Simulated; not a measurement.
fcc Pt, treated with PBE (plane waves, PAW).

Numerical settings: plane-wave cutoff 520 eV, 28×28×28 k mesh, Fermi–Dirac smearing of 0.048 eV width, scalar-relativistic PAW data made under PBE.

Computed at the level's own relaxed cell.

Hill averages of the elastic tensor: K = 247.9 GPa, G = 53.6 GPa. Volume 15.644 Å³/atom, mean atomic mass 195.084 u.

Problem. Work out the density, the sound velocities of a polycrystal and the elastic Debye temperature at this level.

Solution. ρ = 1.66054 × 195.084/15.644 = 20.707 g/cm³. v_l = √[(K + 4G/3)/ρ] = 3.927 km/s and v_t = √(G/ρ) = 1.609 km/s. The mean follows from 3/v_m³ = 1/v_l³ + 2/v_t³: v_m = 1.821 km/s. Θ_D = (ħ/k_B) v_m (6π²/V)^(1/3) = 76.38 K Å s/km × 1.821 × 1.5585 Å⁻¹ = 217 K, counting all atoms of the cell.

The program is a code for electronic structure.
